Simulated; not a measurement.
Species: C7H15, net charge 0, doublet state. It need not be the lowest isomer of its formula. 
Structure (B3LYP-D3(BJ)/def2-TZVP minimum search):
```
C
C 1 1.5032
H 2 1.0836 1 117.59
C 2 1.4865 3 118.28 1 -168.40
H 4 1.0902 2 111.35 3 -15.69
H 4 1.0953 5 107.72 2 123.63
H 4 1.1001 5 107.07 6 113.41
C 1 1.5347 2 109.44 3 19.85
H 8 1.0903 1 111.58 2 58.07
H 8 1.0921 9 107.67 1 121.34
H 8 1.0924 9 108.22 10 116.40
C 1 1.5464 2 109.33 3 -98.75
H 12 1.0912 1 111.17 2 -61.58
H 12 1.0914 13 108.16 1 -121.96
H 12 1.0931 13 107.90 14 -116.80
C 1 1.5484 2 111.49 3 142.28
H 16 1.0934 1 108.50 2 63.10
H 16 1.0943 17 105.85 1 -115.63
C 16 1.5258 17 109.27 18 -117.85
H 19 1.0908 16 111.74 17 173.38
H 19 1.0916 20 107.45 16 121.62
H 19 1.0917 20 107.53 21 115.96
```
Charge 0, spin multiplicity 2.


Quantity: enthalpy of formation at 298 K (from the atomisation energy, B3LYP-D3(BJ)/def2-TZVP harmonic zero-point and thermal terms from the program, and the atoms' enthalpies of formation in the G2/97 table; no spin-orbit terms, and no core term in the frozen-core levels), in kcal/mol. Valence correlation only, unless marked. Open shells are spin-unrestricted. No spin-orbit coupling. Non-relativistic. The coupled-cluster limit lacks core correlation, which all-electron functionals hold. Basis-set limits of correlation are two-point, X^-3; Hartree-Fock from the larger set. [CCSD(T)-MP2]/basis is that difference in the basis named.

```tsv
level	program	enthalpy of formation at 298 K (kcal/mol)	minus last row
HF/cc-pVQZ	unnamed code	494.1	493.1
BLYP-D4/def2-TZVPD	unnamed code + dftd4	14.0	13.0
B97M-V/def2-TZVPD	unnamed code	-0.2	-1.2
B2PLYP/def2-TZVPD	unnamed code	29.0	28.0
CCSD(T)/cc-pVTZ	unnamed code	43.9	42.9
RI-MP2/CBS(cc-pVTZ,cc-pVQZ)+[CCSD(T)-MP2]/cc-pVDZ	unnamed code	-0.1	-1.1
RI-MP2/CBS(cc-pVTZ,cc-pVQZ)+[CCSD(T)-MP2]/cc-pVTZ	unnamed code	1.0	0.0
```
